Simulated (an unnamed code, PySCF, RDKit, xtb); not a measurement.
**Which structure has the formula C3HFS+?**

Given the formula C3HFS+ (charge +1, odd number of electrons) and nothing else, which arrangement of the atoms is the most stable in the gas at 400 K, and what are its properties?

The funnel: GFN2-xTB relaxations, single points with a density functional, relaxations at B3LYP/6-31G*, harmonic vibrations, and a last energy at a higher level. All values are calculated.

3 further runs of the same task are left out: 3 set aside as unsound or not needed.

## Step 1: Candidates

All bonding patterns within simple valence rules are listed by program: one Lewis structure each, at most two rings and one unusual centre or charged pair. O–O, O–halogen and N–halogen bonds and N–N–N chains are not drawn. That gives 79 candidates, of which 4 could not be built in three dimensions.

c010 F[S@@]1=[C+]C=[C]1; c013 F[C@@H]1[C+]=C1[S]; c054 F/C=[C]/C#[S+]; c059 F/C=[C]\C#[S+]; c065 [CH]=C(F)C#[S+]; c066 [C+]#[SH]=C=[C]F; c083 [C+]#S1=C(F)[CH]1; c089 F[C@@H]1[C]2[S+]=C21; c115 [C+]#[S@@H]1[C]=C1F; c134 F/[C]=C1[C+]=[SH]/1; c142 F[S@@H]1[C]2[C+]=C21; c144 FC#C[CH+][S]; c147 [C]#C[S@](=[CH+])F; c151 C#C/[S+]=[C]/F; c160 FC1(S)[C]=[C+]1; c163 F[C@@]12[C]=[S@@]1[CH+]2; c193 FC1=[C][SH]=[C+]1; c196 [C]#C[S@H](#[C+])F; c203 F[C@]1([S])[C+]=C1; c230 C#C/[S+]=[C]\F; c255 F[C]1C2=[S+][C@H]12; c259 F[C]1C2=[C+][S@H]12; c262 [C+]#S1(F)[C]=C1; c267 [CH]=[S+]C#CF; c275 [C]#C/[SH]=[C+]/F; c283 F/C=C1[C]=[S+]\1; c304 F[S+]=c1[c]c1; c312 FC1=C2[CH][S@+]12; c317 FSC1[C]=[C+]1; c326 [C+]#S(F)=C=[CH]; c353 [C+]#C/[C]=[SH]\F; c357 F[S@@+]1C2=[C][C@@H]21; c360 F[S@+]1C2=[C][C@@H]21; c375 [C+]#S/C=[C]/F; c378 F/[C]=C1C=[S+]/1; c385 F[C@H]1C2=[C][S@@+]21; c406 F[C]1[C@@H]2[C+]=[S@]12; c409 [C]#CC(F)=[SH+]; c430 FC1=[C+][C@@H]1[S]; c433 [CH]=C=C=[S+]F; and 35 more.

Candidates are built by distance geometry, with a force field where one applies, in up to four conformers (letters a to d). 6 starts with atoms placed at random are added, to find patterns that the rules miss.

## Step 2: Search with GFN2-xTB

All 84 starts are relaxed the same way. One of them, c255a (enumerated, embedded by distance geometry and MMFF94), in full:

The input, start.xyz:

```xyz
6
c255a
C     -0.727638    -0.659748    -1.186211
C      0.134557     0.189648    -2.059721
C     -0.150284     0.473335    -0.526288
F     -1.972298    -0.726435    -1.606090
S      1.474920     0.420953    -0.914055
H     -0.702291     1.392977    -0.472026
```

Command:

```bash
$ xtb start.xyz --gfn 2 --opt --chrg 1 --uhf 1
```

Output (excerpt; [...] marks lines left out):

```text
* xtb version 6.7.1
[...]
          :  # basis functions                  27          :
[...]
          :  # electrons                        25          :
[...]
          :  Hamiltonian                  GFN2-xTB          :
[...]
          :  net charge                          1          :
          :  unpaired electrons                  1          :
[...]
   *** convergence criteria satisfied after 17 iterations ***
[...]
   *** GEOMETRY OPTIMIZATION CONVERGED AFTER 12 ITERATIONS ***
[...]
   *** convergence criteria satisfied after 3 iterations ***
[...]
         ::                     SUMMARY                     ::
         :::::::::::::::::::::::::::::::::::::::::::::::::::::
         :: total energy             -14.217980151023 Eh    ::
         :: gradient norm              0.000541951084 Eh/a0 ::
         :: HOMO-LUMO gap              2.714403038615 eV    ::
         ::.................................................::
         :: SCC energy               -14.344420496473 Eh    ::
         :: -> isotropic ES            0.129731026884 Eh    ::
         :: -> anisotropic ES          0.001141340127 Eh    ::
         :: -> anisotropic XC          0.000879510222 Eh    ::
         :: -> dispersion             -0.003171071580 Eh    ::
         :: repulsion energy           0.126440345450 Eh    ::
         :: add. restraining           0.000000000000 Eh    ::
         :: total charge               1.000000000000 e     ::
         :::::::::::::::::::::::::::::::::::::::::::::::::::::
[...]
        13        1.0001           -0.6368986             -17.3309 (HOMO)
        14                         -0.5371461             -14.6165 (LUMO)
[...]
     #   Z          covCN         q      C6AA      α(0)
     1   6 C        3.167     0.285    21.911     7.649
     2   6 C        2.755    -0.084    30.068     8.979
     3   6 C        3.678    -0.042    21.553     6.650
     4   9 F        0.785     0.008     9.293     3.601
     5  16 S        2.369     0.646   117.461    18.241
     6   1 H        0.925     0.187     1.169     1.691
[...]
     #   Z sym  total        # sym  WBO       # sym  WBO       # sym  WBO
 ---------------------------------------------------------------------------
     1   6 C    3.865 --     2 C    1.276     3 C    1.223     4 F    1.198
                             5 S    0.163
     2   6 C    3.183 --     1 C    1.276     5 S    1.249     3 C    0.555
     3   6 C    3.842 --     1 C    1.223     5 S    1.074     6 H    0.920
                             2 C    0.555
     4   9 F    1.446 --     1 C    1.198
     5  16 S    2.595 --     2 C    1.249     3 C    1.074     1 C    0.163
     6   1 H    0.965 --     3 C    0.920
 ---------------------------------------------------------------------------
[...]
molecular dipole:
                 x           y           z       tot (Debye)
 q only:        1.024       0.677      -1.595
   full:        0.850       0.747      -1.402       4.579
molecular quadrupole (traceless):
[...]
          | TOTAL ENERGY              -14.217980151023 Eh   |
          | GRADIENT NORM               0.000541951084 Eh/α |
          | HOMO-LUMO GAP               2.714403038615 eV   |
           -------------------------------------------------
[...]
```

## Step 3: The minima found

83 of the 84 relaxations converged; 43 ended on a minimum already found. 40 distinct structures remain, the lowest 22 here:

```csv
label,start,SMILES after,spin,energy (kcal/mol),note
c385a,drawn and random,[F][CH][C][C][S] ‡,doublet,0.0,bonds changed
c796a,drawn,[F][CH][C][C][S] ‡,doublet,0.5,bonds changed
c430a,drawn,FC#C[CH+][S],doublet,11.2,bonds changed
c065a,drawn,Fc1[cH+]c1[S],doublet,15.3,bonds changed
c203a,drawn,[CH+]=C=C(F)[S],doublet,18.5,bonds changed
c326a,drawn,[CH][C][C][S][F] ‡,doublet,25.3,bonds changed
c813a,drawn,F/[C]=C/C#[S+],doublet,26.8,
c134a,drawn,[F][C][C][C][SH] ‡,doublet,27.8,bonds changed
c446a,drawn,F/[C]=C\C#[S+],doublet,28.1,
c163a,drawn,[F][C]1[C][S][CH]1 ‡,doublet,55.8,
c151a,drawn,C#C/[S+]=[C]/F,doublet,58.0,
c496a,drawn,[F][C]1[CH][C][S]1 ‡,doublet,59.6,
c663a,drawn,[CH][C][S][C][F] ‡,doublet,61.7,bonds changed
c648a,drawn,[F][C]1[C]2[CH][S]12 ‡,doublet,62.5,bonds changed
c542a,drawn,Fc1[c]c1=[SH+],doublet,63.4,
c625a,drawn,[CH]=[S+]C#CF,doublet,63.8,bonds changed
c304a,drawn,F[S+]=c1[c]c1,doublet,65.2,
c729,random and drawn,[C][C][CH][S][F] ‡,doublet,67.1,
c317a,drawn,[C][C][CH][S][F] ‡,doublet,67.9,bonds changed
c160a,drawn and random,[C]#CC(F)=[SH+],doublet,74.2,bonds changed
c160b,drawn,[C]#CC(F)=[SH+],doublet,74.6,bonds changed
c010a,drawn,[F][S]1[C]2[CH][C]21 ‡,doublet,81.5,
```

‡ marks the bonded skeleton alone, with all bonds drawn single: no Lewis structure was assigned that passes a check against the bond lengths.

GFN2-xTB has no spin polarisation, so it can't rank spin states and is rough for open shells.

## Step 4: Single points on the low minima

A choice of the minima (the low ones first, few conformers of a pattern, up to a cap) and the lowest that fell apart get a single point at r2SCAN-D4/def2-SVP on the tight-binding geometry, and one at HF/STO-3G for comparison. The first, c385a:

The input, input.yaml:

```yaml
crystal:
  periodic: [false, false, false]
  atoms:
    - {symbol: C, position_ang: [-1.083438, 1.000514, -1.286765]}
    - {symbol: C, position_ang: [-0.201751, 0.029203, -1.107040]}
    - {symbol: C, position_ang: [0.666199, -0.889143, -0.970314]}
    - {symbol: F, position_ang: [-2.099968, 1.211361, -0.517164]}
    - {symbol: S, position_ang: [1.713758, -2.023364, -0.779563]}
    - {symbol: H, position_ang: [-1.003710, 1.702717, -2.123213]}
basis:
  gaussian: {orbitals: def2-SVP}
total_charge: 1
magnetization: {spin_polarized: true, initial_magnetization: 1}
scf: {lower_state_search: "off"}
hamiltonian: {xc: r2scan, dispersion: d4}
```

Command:

```bash
$ dft run input.yaml --threads 1 --pin off --max-ram 2610MiB --events-out events.jsonl --progress --plain --runs-dir runs
```

Output (excerpt; [...] marks lines left out):

```text
Warning: RAYON_NUM_THREADS=1 ignored (pool sized by the plan → 1); use --threads N
Functional definition: r2SCAN
  name "r2SCAN"
[...]
885 factors; their error is unknown
[...]
mean field -16656.58021148 eV, -612.1180325363 hartree, gradient 6.4e-6 eV, S^2 0.783998; 0 other end points of the search recorded, 0 dependent functions left out
reference -16656.58021797 eV, -612.1180327750 hartree; 22, 21 occupied and 57, 58 virtual orbitals, 885 factors
Total energy: -16656.60599338 eV, -612.1189800038 hartree
Checks for a lower state left out: stability, starts, cluster_reference, orbital_swaps, neighbouring_geometries, increment
```

It took 6.3 s on 1 thread of Intel Xeon at 2.50GHz (Skylake/Cascade Lake), shared host.

Relative energies in kcal/mol, each column from its lowest structure that stays in one piece:

```csv
label,SMILES,spin,GFN2-xTB,HF/STO-3G,r2SCAN-D4/def2-SVP
c385a,[F][CH][C][C][S] ‡,doublet,0.0,0.0,0.0
c796a,[F][CH][C][C][S] ‡,doublet,0.5,0.5,0.6
c065a,Fc1[cH+]c1[S],doublet,15.3,8.2,8.7
c813a,F/[C]=C/C#[S+],doublet,26.8,16.5,14.7
c446a,F/[C]=C\C#[S+],doublet,28.1,17.2,15.6
c203a,[CH+]=C=C(F)[S],doublet,18.5,16.1,21.4
c430a,FC#C[CH+][S],doublet,11.2,20.0,27.0
c134a,[F][C][C][C][SH] ‡,doublet,27.8,45.1,35.2
c326a,[CH][C][C][S][F] ‡,doublet,25.3,60.1,45.8
c489a,[CH][C][F].[C][S] ‡,doublet,85.8,117.5,96.7
```

‡ marks the bonded skeleton alone, with all bonds drawn single: no Lewis structure was assigned that passes a check against the bond lengths.

## Step 5: Refinement at B3LYP/6-31G*

5 candidates are relaxed at B3LYP/6-31G* (chosen among the lowest in one piece). The first, c385a:

Changes to input.yaml since step 4:

```diff
@@ -1 +1,4 @@
+basis:
+  gaussian:
+    orbitals: 6-31G_st_-spherical.json
 crystal:
@@ -9,7 +12,9 @@
     - {symbol: H, position_ang: [-1.003710, 1.702717, -2.123213]}
-basis:
-  gaussian: {orbitals: def2-SVP}
 total_charge: 1
-magnetization: {spin_polarized: true, initial_magnetization: 1}
-scf: {lower_state_search: "off"}
-hamiltonian: {xc: r2scan, dispersion: d4}
+magnetization:
+  spin_polarized: true
+  initial_magnetization: 1
+hamiltonian:
+  xc: {name: B3LYP}
+relax:
+  f_tol: 0.003
```

The basis set 6-31G* is read from a file made from the Basis Set Exchange's data (not shown).

Command:

```bash
$ dft run input.yaml --threads 1 --pin off --max-ram 2610MiB --events-out events.jsonl --progress --plain --runs-dir runs
```

Output:

```text
Warning: RAYON_NUM_THREADS=1 ignored (pool sized by the plan → 1); use --threads N
The last accepted step is kept in runs//last_step.txt (removed where the run ends without a failure and the disk answers)
Functional definition: B3LYP
  name "B3LYP"
  parameter a0 = 0.2
  parameter ax = 0.72
  parameter ac = 0.81
  exchange = (1 - a0 - ax)*slater_x + ax*b88_x + a0*exact_x
  correlation = (1 - ac)*vwn_rpa_c + ac*lyp_c
828 factors; integrals over basis functions are off by at most 3.5e-4 eV
mean field evaluation 1: about -16652.1104 eV, gradient 5.4e1 eV
mean field evaluation 2: about -16570.1551 eV, gradient 1.3e2 eV
mean field evaluation 4: about -16665.8482 eV, gradient 2.0e1 eV
mean field evaluation 8: about -16667.7945 eV, gradient 3.0e-1 eV
mean field evaluation 16: about -16667.8316 eV, gradient 1.6e-3 eV
mean field -16667.83161563 eV, -612.5315140125 hartree, gradient 2.1e-5 eV, S^2 0.774288; 0 other end points of the search recorded, 0 dependent functions left out
the calculation of the forces begins
reference -16667.83180730 eV, -612.5315210560 hartree; 22, 21 occupied and 54, 55 virtual orbitals, 828 factors
relax step   1: F+E_penalty+E_count = -16667.83161563 eV  Δ(F+E_penalty+E_count) = +0.000e0 eV  max|allowed force component| = 9.221e-1 eV/Å  Δτ_max = 0.0000 Å  (37 SCF iters, accepted)
these checks for a lower state are left out or cut short: starts, cluster_reference, orbital_swaps, neighbouring_geometries, increment
828 factors; integrals over basis functions are off by at most 3.8e-4 eV
mean field -16667.84532679 eV, -612.5320178880 hartree, gradient 1.9e-5 eV, S^2 0.775110; 0 other end points of the search recorded, 0 dependent functions left out
the calculation of the forces begins
reference -16667.84551888 eV, -612.5320249473 hartree; 22, 21 occupied and 54, 55 virtual orbitals, 828 factors
relax step   2: F+E_penalty+E_count = -16667.84532679 eV  Δ(F+E_penalty+E_count) = -1.371e-2 eV  max|allowed force component| = 4.641e-1 eV/Å  Δτ_max = 0.0165 Å  (44 SCF iters, accepted)
these checks for a lower state are left out or cut short: starts, cluster_reference, orbital_swaps, neighbouring_geometries, increment
828 factors; integrals over basis functions are off by at most 4.2e-4 eV
mean field evaluation 32: about -16667.7951 eV, gradient 7.8e-2 eV
mean field -16667.82933748 eV, -612.5314302917 hartree, gradient 1.1e-5 eV, S^2 0.776190; 0 other end points of the search recorded, 0 dependent functions left out
the calculation of the forces begins
reference -16667.82953003 eV, -612.5314373678 hartree; 22, 21 occupied and 54, 55 virtual orbitals, 828 factors
relax step   3: F+E_penalty+E_count = -16667.82933748 eV  Δ(F+E_penalty+E_count) = +1.599e-2 eV  max|allowed force component| = 6.145e-1 eV/Å  Δτ_max = 0.0514 Å  (42 SCF iters, rejected (line search))
[... 5 lines left out ...]
relax step   4: F+E_penalty+E_count = -16667.84805857 eV  Δ(F+E_penalty+E_count) = -2.732e-3 eV  max|allowed force component| = 3.191e-1 eV/Å  Δτ_max = 0.0137 Å  (42 SCF iters, accepted)
[... 5 lines left out ...]
relax step   5: F+E_penalty+E_count = -16667.85043758 eV  Δ(F+E_penalty+E_count) = -2.379e-3 eV  max|allowed force component| = 1.072e-1 eV/Å  Δτ_max = 0.0104 Å  (43 SCF iters, accepted)
[... 5 lines left out ...]
relax step   6: F+E_penalty+E_count = -16667.85068851 eV  Δ(F+E_penalty+E_count) = -2.509e-4 eV  max|allowed force component| = 6.126e-3 eV/Å  Δτ_max = 0.0046 Å  (34 SCF iters, accepted)
these checks for a lower state are left out or cut short: starts, cluster_reference, orbital_swaps, neighbouring_geometries, increment
828 factors; integrals over basis functions are off by at most 3.9e-4 eV
mean field -16667.85069547 eV, -612.5322151835 hartree, gradient 2.6e-5 eV, S^2 0.775355; 0 other end points of the search recorded, 0 dependent functions left out
the calculation of the forces begins
reference -16667.85088779 eV, -612.5322222511 hartree; 22, 21 occupied and 54, 55 virtual orbitals, 828 factors
relax step   7: F+E_penalty+E_count = -16667.85069547 eV  Δ(F+E_penalty+E_count) = -6.957e-6 eV  max|allowed force component| = 1.358e-3 eV/Å  Δτ_max = 0.0020 Å  (30 SCF iters, accepted)
828 factors; integrals over basis functions are off by at most 3.9e-4 eV
mean field evaluation 64: about -16667.8158 eV, gradient 1.2e-1 eV
mean field -16667.85069547 eV, -612.5322151835 hartree, gradient 2.6e-5 eV, S^2 0.775355; 3 other end points of the search recorded, 0 dependent functions left out
the calculation of the forces begins
reference -16667.85088779 eV, -612.5322222511 hartree; 22, 21 occupied and 54, 55 virtual orbitals, 828 factors
Total energy: -16667.85088779 eV, -612.5322222511 hartree
Atom 0 at    -1.086147     1.016167    -1.302008 Å, force    -0.001313     0.000757     0.000481 eV/Å
Atom 1 at    -0.204721     0.027815    -1.103342 Å, force     0.001358    -0.001205     0.000053 eV/Å
Atom 2 at     0.668540    -0.901130    -0.960567 Å, force    -0.000912     0.000660     0.000131 eV/Å
Atom 3 at    -2.093938     1.197561    -0.507504 Å, force     0.001201    -0.000289    -0.000890 eV/Å
Atom 4 at     1.719182    -2.028906    -0.777876 Å, force     0.000138    -0.000189     0.000068 eV/Å
Atom 5 at    -1.011827     1.719781    -2.132761 Å, force    -0.000470     0.000266     0.000157 eV/Å
Dipole moment:     0.208855     0.074996    -0.285900 e Å
```

Run time: 75 s. Hardware: 1 thread of Intel Xeon at 2.50GHz (Skylake/Cascade Lake), shared host.

Energy change by step (eV): 0.0000, -0.0137, 0.0023, -0.0164, -0.0188, -0.0191, -0.0191.

After the run. Bond lengths: C1–C2 1.339 Å, C2–C3 1.283 Å, C1–F4 1.296 Å, C3–S5 1.552 Å, C1–H6 1.091 Å. Angles: C1–C2–C3 177.4°, C2–C1–F4 121.6°, C2–C3–S5 179.5°, C2–C1–H6 123.0°, F4–C1–H6 115.4°.

## Step 6: The relaxed candidates

```csv
label,spin,r2SCAN-D4/def2-SVP (kcal/mol),"B3LYP/6-31G*, relaxed (kcal/mol)",time,note
c796a,doublet,0.6,0.0,85 s,same minimum as c385a
c385a,doublet,0.0,0.0,75 s,
c065a,doublet,8.7,9.1,82 s,
c813a,doublet,14.7,15.3,78 s,
c446a,doublet,15.6,16.4,80 s,
```

c796a: Bond lengths: C1–C2 1.339 Å, C2–C3 1.283 Å, C1–F4 1.296 Å, C3–S5 1.552 Å, C1–H6 1.091 Å. Angles: C1–C2–C3 177.4°, C2–C1–F4 121.6°, C2–C3–S5 179.5°, C2–C1–H6 123.0°, F4–C1–H6 115.4°.

c385a: Bond lengths: C1–C2 1.339 Å, C2–C3 1.283 Å, C1–F4 1.296 Å, C3–S5 1.552 Å, C1–H6 1.091 Å. Angles: C1–C2–C3 177.4°, C2–C1–F4 121.6°, C2–C3–S5 179.5°, C2–C1–H6 123.0°, F4–C1–H6 115.4°.

c065a: Bond lengths: C1–C2 1.333 Å, C1–C3 1.421 Å, C2–C3 1.402 Å, C2–F4 1.274 Å, C3–S5 1.646 Å, C1–H6 1.084 Å. Angles: C1–C2–C3 62.6°, C1–C2–F4 151.0°, C3–C2–F4 146.5°, C2–C1–C3 61.1°, C1–C3–C2 56.3°, C1–C3–S5 151.0°, C2–C3–S5 152.7°, C2–C1–H6 153.7°, C3–C1–H6 145.2°.

c813a: Bond lengths: C1–C2 1.360 Å, C2–C3 1.379 Å, C1–F4 1.265 Å, C3–S5 1.509 Å, C2–H6 1.095 Å. Angles: C1–C2–C3 120.0°, C2–C1–F4 128.2°, C2–C3–S5 178.3°, C1–C2–H6 120.9°, C3–C2–H6 119.1°.

## Step 7: Vibrations and thermal terms

The lowest few in one piece go on as finalists (c446a drops out). Harmonic vibrations at B3LYP/6-31G* test each finalist and give the zero-point energy and the thermal terms. The first, c385a:

The input, input.yaml:

```yaml
crystal:
  periodic: [false, false, false]
  atoms:
    - symbol: C
      position_ang: [-1.086147, 1.016167, -1.302008]
    - symbol: C
      position_ang: [-0.204721, 0.027815, -1.103342]
    - symbol: C
      position_ang: [0.668540, -0.901130, -0.960567]
    - symbol: F
      position_ang: [-2.093938, 1.197561, -0.507504]
    - symbol: S
      position_ang: [1.719182, -2.028906, -0.777876]
    - symbol: H
      position_ang: [-1.011827, 1.719781, -2.132761]
basis:
  gaussian:
    orbitals: 6-31G_st_-spherical.json
total_charge: 1
magnetization:
  spin_polarized: true
  initial_magnetization: 1
hamiltonian:
  xc: {name: B3LYP}
scf:
  lower_state_search: off
phonons: {}
```

The basis set 6-31G* is read from a file made from the Basis Set Exchange's data (not shown).

Command:

```bash
$ dft run input.yaml --threads 1 --pin off --max-ram 2610MiB --events-out events.jsonl --progress --plain --runs-dir runs
```

Output (excerpt; [...] marks lines left out):

```text
Warning: RAYON_NUM_THREADS=1 ignored (pool sized by the plan → 1); use --threads N
[... 2 set-up lines as earlier in the session ...]
[...]
828 factors; integrals over basis functions are off by at most 3.9e-4 eV
[...]
mean field -16667.85069580 eV, -612.5322151955 hartree, gradient 4.6e-6 eV, S^2 0.775355; 0 other end points of the search recorded, 0 dependent functions left out
[...]
reference -16667.85088813 eV, -612.5322222636 hartree; 22, 21 occupied and 54, 55 virtual orbitals, 828 factors
[...]
828 factors; integrals over basis functions are off by at most 3.9e-4 eV
mean field -16667.85052050 eV, -612.5322087534 hartree, gradient 2.0e-6 eV, S^2 0.775319; 0 other end points of the search recorded, 0 dependent functions left out
[...]
reference -16667.85071280 eV, -612.5322158203 hartree; 22, 21 occupied and 54, 55 virtual orbitals, 828 factors
[...]
828 factors; integrals over basis functions are off by at most 3.9e-4 eV
[...]
reference -16667.85082125 eV, -612.5322198059 hartree; 22, 21 occupied and 54, 55 virtual orbitals, 828 factors
Total energy: -16667.85088813 eV, -612.5322222636 hartree
Atom 0 at    -1.086147     1.016167    -1.302008 Å, force    -0.001314     0.000743     0.000488 eV/Å
Atom 1 at    -0.204721     0.027815    -1.103342 Å, force     0.001338    -0.001178     0.000047 eV/Å
Atom 2 at     0.668540    -0.901130    -0.960567 Å, force    -0.000906     0.000652     0.000133 eV/Å
Atom 3 at    -2.093938     1.197561    -0.507504 Å, force     0.001205    -0.000286    -0.000893 eV/Å
Atom 4 at     1.719182    -2.028906    -0.777876 Å, force     0.000146    -0.000198     0.000070 eV/Å
Atom 5 at    -1.011827     1.719781    -2.132761 Å, force    -0.000470     0.000268     0.000156 eV/Å
Dipole moment:     0.208854     0.074997    -0.285900 e Å
Vibrations: 110.20 170.50 342.06 481.51 520.63 764.46 931.38 1232.73 1304.09 1530.59 1935.82 3191.07 cm⁻¹, zero-point energy 0.775834 eV
Checks for a lower state left out: stability, starts, cluster_reference, orbital_swaps, neighbouring_geometries, increment
```

It took 3.5 min on 1 thread of Intel Xeon at 2.50GHz (Skylake/Cascade Lake), shared host.

## Step 8: Thermal terms of the finalists

At 400 K and 1 atm, ideal gas, rigid rotor and harmonic oscillator:

```csv
label,SMILES,spin,point group,lowest mode (cm⁻¹),zero-point (kcal/mol),G − E (kcal/mol)
c385a,[F][CH][C][C][S] ‡,doublet,Cs,110,17.9,-8.6
c065a,Fc1[cH+]c1[S],doublet,Cs,197,18.2,-7.5
c813a,F/[C]=C/C#[S+],doublet,Cs,141,17.8,-8.4
```

‡ marks the bonded skeleton alone, with all bonds drawn single: no Lewis structure was assigned that passes a check against the bond lengths.

[end of part 1 of 2]
